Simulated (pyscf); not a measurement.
F–C(F)(F)–O–SiH₃ + SiH₂ [singlet] → F–C(F)(F)–SiH₂–O–SiH₃ (insertion; singlet surface; C–O broken, C–Si, O–Si formed). Structures and frequencies: ωB97X-D3(BJ)/def2-SVP in PySCF. Energies in kcal/mol from the separated reactants.

```csv
level,barrier,reaction energy
ωB97X-D3(BJ)/def2-TZVP,(withheld),-84.5
PBE/def2-TZVP,28.6,-77.5
B3LYP-D3(BJ)/def2-TZVP,37.5,-80.6
PBE0-D3(BJ)/def2-TZVP,37.1,-80.3
M06-2X/def2-TZVP,43.3,-79.8
ωB97M-D3(BJ)/def2-TZVP,(withheld),(withheld)
```

Complete the blanks.


- ωB97X-D3(BJ)/def2-TZVP, barrier: 41.0
- ωB97M-D3(BJ)/def2-TZVP, barrier: 42.9
- ωB97M-D3(BJ)/def2-TZVP, reaction energy: -78.3

The functionals in the table span 14.6 kcal/mol in this barrier, from PBE to M06-2X. On the reactant side the descent ends in an adduct with a O–Si contact (not fully relaxed), 12.3 kcal/mol under the separated species and 53.2 kcal/mol under the saddle at ωB97X-D3(BJ)/def2-TZVP. What is counted as formed (O–Si) is already present as a longer contact in the reactant adduct; forming that adduct is a step of its own. From the product side, F–C•(F)–F + •H₂Si–O–SiH₃ lies, by one bond made or cut, 29.7 kcal/mol under this saddle at ωB97M-D3(BJ)/def2-TZVP. F–C(F)(F)–SiH₂–O–SiH₃ lies 40.1 kcal/mol over its isomer F–CH(F)–SiH(F)–O–SiH₃ (electronic energy, ωB97M-D3(BJ)/def2-TZVP). This is the saddle that the search found; another between the same sides may lie lower. One closed-shell reference is unstable to symmetry breaking; treat the single-reference values with care.
